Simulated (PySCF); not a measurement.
## How strong are the bonds of `Cc1cnc[nH]1` (C4H6N2)?

System: `Cc1cnc[nH]1` (C4H6N2). Optimised structure (Å), atoms numbered from 1:
```
C     1.7282    0.0008   -0.0121
C     0.2489    0.1294    0.0288
C    -0.5830    1.1907    0.3103
N    -1.8972    0.8230    0.2197
C    -1.8827   -0.4415   -0.1118
N    -0.6099   -0.9106   -0.2399
H     2.1904    0.9644    0.2402
H     2.0922   -0.2911   -1.0113
H     2.1001   -0.7453    0.7097
H    -0.2854    2.2052    0.5746
H    -2.7562   -1.0736   -0.2738
H    -0.3402   -1.8531   -0.4879
```

These are calculated values, PBE0-D3(BJ)/aug-pcseg-1 in PySCF (grid level 2) at geometries from PBE0-D3(BJ)/def2-SVP. Thermal corrections: GFN2-xTB frequencies, unscaled, ideal gas at 298.15 K and 1 bar, quasi-RRHO entropy. These were taken at the GFN2-xTB minima.

| bond | r / Å | radicals | BDE(298 K) / kcal/mol | BDFE / kcal/mol | D₀ / kcal/mol | Dₑ / kcal/mol |
| --- | --- | --- | --- | --- | --- | --- |
| C1–H | 1.098 | `[CH2]c1cnc[nH]1` + H• | 84.5 | 76.6 | 83.2 | 91.7 |
| C1–C2 | 1.486 | CH3• + `[c]1cnc[nH]1` | 112.8 | 101.2 | 111.4 | 117.9 |
| C5–H | 1.090 | `Cc1cn[c][nH]1` + H• | 113.6 | 104.9 | 112.0 | 120.1 |
| C3–H | 1.090 | `Cc1[c]nc[nH]1` + H• | 113.8 | 105.2 | 112.3 | 120.2 |

Homolysis to relaxed radicals in the gas phase; the table need not hold every single bond outside rings.

Weakest of these: C1–H (84.5 kcal/mol); highest value: C3–H (113.8 kcal/mol).

Note: the order of C1–C2 and C5–H, of C5–H and C3–H is undecided: the gaps lie inside the method's error (some 10 kJ/mol, one structure a species); radicals beside a multiple bond are drawn in one resonance form, and their spin spreads.

Timing: the PySCF run behind this (12 atoms in its input) took 2.3 min of wall time on one thread of Arm Neoverse N1, with a peak memory of 0.59 GiB. The host was shared, so the time is rough.
